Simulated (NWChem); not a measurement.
# Basis-set convergence for acetic acid (C₂H₄O₂)

```xyz
8

C      1.3546     0.3530     0.0000
C     -0.0705    -0.1387     0.0000
O     -0.9505     0.8870     0.0000
O     -0.4212    -1.2915     0.0000
H      2.0395    -0.5027     0.0000
H      1.5337     0.9818    -0.8857
H      1.5337     0.9818     0.8857
H     -1.8381     0.4890     0.0000
```
Charge 0, spin multiplicity 1.

Program: NWChem. All single points use one geometry, from B3LYP/def2-SVP, a minimum by its harmonic frequencies. It is one conformer; others weren't searched.

Quantity: dipole moment at the level PBE0.

The Pople sets run with spherical d functions.

```
basis       functions  dipole moment (D)
----------  ---------  -----------------
3-21G              44                [?]
6-31G*             64                [?]
pcseg-1            76               1.73
cc-pVDZ            76                [?]
6-31+G*            80               1.74
6-311++G**        116               1.75
def2-SVPD         118               1.80
pcseg-2           176               1.79
cc-pVTZ           176               1.72
def2-TZVPD        190               1.79
```

Task: Complete the blanks.

Result: 
- 3-21G, dipole moment (D): 1.39
- 6-31G*, dipole moment (D): 1.60
- cc-pVDZ, dipole moment (D): 1.62
